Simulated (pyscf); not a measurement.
Single points on ωB97X-D3(BJ)/def2-SVP structures (PySCF, gas phase). MP2 and CC: frozen core, UHF for open shells. ΔMP2 is the change of the MP2 total energy from the triple- to the quadruple-zeta basis.

**Question.** For Cl–Ag + H• → Ag• + HCl, an atom transfer (doublet surface; Ag–Cl broken, Cl–H formed), PBE/def2-TZVP gives ΔE‡ = -5.9 kcal/mol and ΔE = -33.0 kcal/mol (zero: the separated reactants). In which direction and how far do PBE0-D3(BJ)/def2-TZVP, M06-2X/def2-TZVP, CCSD(T)/def2-TZVPP + ΔMP2(QZVPP) move these?

**Answer.** PBE0-D3(BJ): ΔE‡ = -1.5 kcal/mol, ΔE = -32.8 kcal/mol; M06-2X: ΔE‡ = 2.1 kcal/mol, ΔE = -33.2 kcal/mol; CCSD(T): ΔE‡ = 2.9 kcal/mol, ΔE = -33.5 kcal/mol. PBE's barrier lies under all of them, by 4.4 to 8.8 kcal/mol. Its reaction energy lies within 0.5 kcal/mol of all of them. Low barriers are usual for a GGA, whose delocalisation error favours stretched bonds. At PBE, PBE0-D3(BJ) this geometry lies under the reactants; that is no barrier but a single point on another level's saddle; such a level's own saddle, if it has one, lies nearer that side and is low. The reactants may also form a dative adduct at Cl–Ag; it and routes through it were not searched. The angle at the transferred Cl is 180°. The CCSD(T) − MP2 part came from the unnamed code, without density fitting, on the same reference. The frozen core leaves the outer d or s,p core shells of the metals and heavy elements correlated in the MP2 and CC values, and def2-TZVPP describes them poorly, which can shift differences by a few kcal/mol. Open-shell species with a d-block atom are single-reference here; other states, and whether the spin sits on metal or ligand, were not checked. Elements past Kr carry the def2 core potentials, without spin-orbit coupling.
